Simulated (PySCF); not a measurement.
Predicted microwave data (PySCF, PBE0-D3(BJ)/def2-SVP geometry optimisation, gas phase) for one isomer of C5H7F:

* Rotational constants: A = 8324, B = 1683, C = 1476 MHz
* Dipole components: |μa| = 1.39 D, |μb| = 1.57 D, |μc| = 0.53 D
* Inertial defect: -18.55 u·Å²
* κ: -0.94

Task: Which structure is it? (One computed conformer of each.)
A. `[CH2:1]=[CH:2]/[C:3]([F:4])=[CH:5]/[CH3:6]` with C1–C2–C3–F4 0°
B. `CC#C[C@@H](C)F`
C. `F[C@@H]1C[C@@H]2C[C@@H]21`
D. `[CH2:1]=[CH:2]/[CH:3]=[C:4](\[CH3:5])[F:6]` with C1–C2–C3–C4 180°
E. `[CH2:1]=[CH:2][C:3](=[CH2:4])[CH2:5][F:6]` with C1–C2–C3–C4 179°, C2–C3–C5–F6 -179°
F. `F[C@@]12CC[C@@H]1C2`

Result: B. It is CC#C[C@@H](C)F, a near-prolate asymmetric top, point group C1. The candidates at the same level (rigid rotor, commonest isotopes):

| SMILES | A (MHz) | B (MHz) | C (MHz) | μa (D) | μb (D) | μc (D) | Δ (u·Å²) | point group | rotor |
| --- | --- | --- | --- | --- | --- | --- | --- | --- | --- |
| C=C/C=C(\C)F | 8411 | 1926 | 1582 | 0.17 | 1.38 | 0.00 | -3.17 | near Cs | asymmetric top |
| C=CC(=C)CF | 6392 | 2488 | 1812 | 1.48 | 0.22 | 0.00 | -3.21 | Cs | asymmetric top |
| CC#C[C@@H](C)F | 8324 | 1683 | 1476 | 1.39 | 1.57 | 0.53 | -18.55 | C1 | near-prolate asymmetric top |
| C=C/C(F)=C/C | 9444 | 2162 | 1778 | 0.34 | 1.23 | 0.01 | -3.15 | near Cs | near-prolate asymmetric top |
| F[C@@H]1C[C@@H]2C[C@@H]21 | 6565 | 3563 | 2961 | 1.48 | 0.73 | 0.90 | -48.18 | C1 | asymmetric top |
| F[C@@]12CC[C@@H]1C2 | 6136 | 3767 | 2951 | 1.40 | 0.24 | 0.11 | -45.22 | C1 | asymmetric top |

`C=CC(=C)CF` has B 48 % too high; `C=C/C=C(\C)F` has B 14 % too high; `F[C@@H]1C[C@@H]2C[C@@H]21` has B 112 % too high; `F[C@@]12CC[C@@H]1C2` has B 124 % too high; `C=C/C(F)=C/C` has B 28 % too high. No structure here is proved a minimum.

Time and hardware: 6 timed runs behind this (PBE0-D3(BJ)/def2-SVP geometry optimisation; inputs of 13 atoms) took 16 to 49 s of wall time each (median 35 s), on one thread of Arm Neoverse V2 or Intel Xeon 6975P-C (where recorded). Some hosts were shared with other jobs.
